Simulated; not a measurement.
Species: CH4BO3, charge 0, multiplicity 2. It need not be the lowest isomer of its formula. SMILES: [CH2]OB(O)O
Structure (B3LYP-D3(BJ)/def2-TZVP minimum search):
```xyz
9

C      1.7650    -0.5270    -0.6187
O      0.4774    -0.8279    -0.3128
B     -0.4325     0.0936     0.1369
O     -0.0279     1.3930     0.3167
O     -1.6900    -0.3949     0.3692
H      2.3819    -1.3713    -0.8771
H      2.1454     0.4587    -0.4001
H     -0.6951     2.0052     0.6341
H     -2.3350     0.2409     0.6861
```
Charge 0, spin multiplicity 2.


Wanted: enthalpy of formation at 298 K (from the atomisation energy, B3LYP-D3(BJ)/def2-TZVP harmonic zero-point and thermal terms from the program, and the atoms' enthalpies of formation in the G2/97 table, which holds older values for B and Si; no spin-orbit terms, and no core term in the frozen-core levels), in kJ/mol. Correlated levels leave the core frozen unless marked. UHF or UKS for open shells. Spin-orbit coupling is left out. Non-relativistic. The coupled-cluster limit lacks core correlation, which all-electron functionals hold. CBS(X,Y): correlation extrapolated as X^-3; Hartree-Fock from the larger set.

| level | program | enthalpy of formation at 298 K (kJ/mol) |
|---|---|---|
| BHLYP/def2-TZVPD | unnamed code | -583.1 |
| B2PLYP/def2-TZVPD | unnamed code | -713.1 |
| PBE-QIDH/def2-TZVPD | unnamed code | -712.0 |
| RPA@PBE/cc-pVQZ | unnamed code | -515.0 |

**Question.** Estimate the value at CCSD(T)/CBS(cc-pVTZ,cc-pVQZ) as computed with an electronic-structure code.

**Answer.** -750.4 kJ/mol, so RPA@PBE/cc-pVQZ differs from it by 235.4 kJ/mol.
